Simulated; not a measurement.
in.yaml

```yaml
crystal:
  periodic: [false, false, false]
  atoms:
    - {symbol: C, position_ang: [0.002337, -0.001845, 1.156416]}
    - {symbol: Si, position_ang: [0.001504, -0.017987, -0.539515]}
    - {symbol: Si, position_ang: [0.049468, 0.041323, -2.824128]}
    - {symbol: H, position_ang: [-0.053309, -0.021491, 2.207227]}
basis:
  gaussian: {orbitals: STO-3G, fitting: {mean_field: def2-universal-jkfit}}
magnetization: {spin_polarized: false, initial_magnetization: 3}
hamiltonian: {xc: {name: B3LYP}}
correlation: {method: ccsd, electrons: all}
accuracy: high
scf: {lower_state_search: full}
```

```sh
$ dft run in.yaml --threads 1 --pin off --events-out ev --progress --plain --max-ram 2393MiB
```

The program prints:

```
349 factors; integrals over basis functions are off by at most 7.5e-3 eV
mean field evaluation 1: about -16601.1760 eV, gradient 2.3e1 eV
mean field evaluation 2: about -16601.1753 eV, gradient 2.3e1 eV
mean field evaluation 4: about -16601.7849 eV, gradient 1.6e1 eV
mean field evaluation 8: about -16603.6888 eV, gradient 7.5e-2 eV
mean field evaluation 16: about -16603.6889 eV, gradient 9.3e-4 eV
mean field evaluation 32: about -16603.6891 eV, gradient 4.9e-4 eV
mean field evaluation 64: about -16603.6891 eV, gradient 2.3e-2 eV
mean field evaluation 96: about -16603.6883 eV, gradient 7.8e-2 eV
mean field evaluation 128: about -16551.1292 eV, gradient 5.3e1 eV
mean field evaluation 160: about -16597.0017 eV, gradient 3.6e1 eV
...
cycle  39  -4.92656960 eV  change    7.0e-8 eV  update   1.3e-7
cycle  40  -4.92656958 eV  change    2.1e-8 eV  update   1.0e-7
cycle  41  -4.92656958 eV  change  -5.8e-10 eV  update   7.4e-8
cycle  42  -4.92656962 eV  change   -3.3e-8 eV  update   4.7e-8
cycle  43  -4.92656964 eV  change   -3.0e-8 eV  update   2.7e-8
cycle  44  -4.92656964 eV  change    5.3e-9 eV  update   1.7e-8
cycle  45  -4.92656963 eV  change    7.3e-9 eV  update   8.8e-9
cycle  46  -4.92656962 eV  change    9.7e-9 eV  update   4.9e-9
cycle  47  -4.92656962 eV  change    2.6e-9 eV  update   1.9e-9
cycle  48  -4.92656962 eV  change    1.8e-9 eV  update   1.1e-9
WARN: the results are in doubt because among natural orbitals full CI differs from the method by -0.093 eV
Total energy: -16572.52733886 eV, -609.0291464406 hartree
In doubt: among natural orbitals full CI differs from the method by -0.093 eV
```

Ran on 1 thread of Arm Neoverse V2, shared host: 60 s wall, 0.22 GiB peak host memory.
